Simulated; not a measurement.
Input (wB97X/def2-TZVPD):

Input:
```yaml
crystal:
  periodic: [false, false, false]
  atoms:
    - {symbol: C, position_ang: [-1.14269188, 0.06866583, -0.23102250]}
    - {symbol: C, position_ang: [0.20737104, -0.39662330, 0.21798818]}
    - {symbol: C, position_ang: [1.40174421, 0.05734840, 0.21850893]}
    - {symbol: H, position_ang: [-1.58654929, -0.60892602, -0.97353852]}
    - {symbol: H, position_ang: [-1.12026258, 1.08461036, -0.69271738]}
    - {symbol: H, position_ang: [-1.86120950, 0.11188492, 0.59923934]}
    - {symbol: H, position_ang: [1.76948119, 1.03608515, -0.16583108]}
basis:
  gaussian:
    orbitals: def2-TZVPD
hamiltonian:
  xc: {name: wB97X}
```

Output:

```
WARN dft: RAYON_NUM_THREADS=1 ignored (pool sized by the plan → 1); use --threads N
Functional definition: wB97X
integrals: 0.05 GiB planned
726 factors; their error is unknown
integrals: 0.09 GiB planned
285 factors; integrals over basis functions are off by at most 1.3e-5 eV
mean field: 0.61 GiB planned
mean field evaluation 1: about -3169.9778 eV, gradient 3.3e1 eV
mean field evaluation 2: about -3171.7581 eV, gradient 1.9e1 eV
mean field evaluation 4: about -3172.5597 eV, gradient 2.7e0 eV
mean field evaluation 8: about -3172.5810 eV, gradient 1.3e-1 eV
mean field evaluation 16: about -3172.5677 eV, gradient 3.5e-4 eV
mean field -3172.56773010 eV, -116.5897136376 hartree, gradient 8.1e-5 eV, S^2 0.000000; 0 other end points of the search recorded, 0 dependent functions left out
reference -3172.56769903 eV, -116.5897124957 hartree; 11, 11 occupied and 136, 136 virtual orbitals, 726 factors
Total energy: -3172.56769903 eV, -116.5897124957 hartree
```
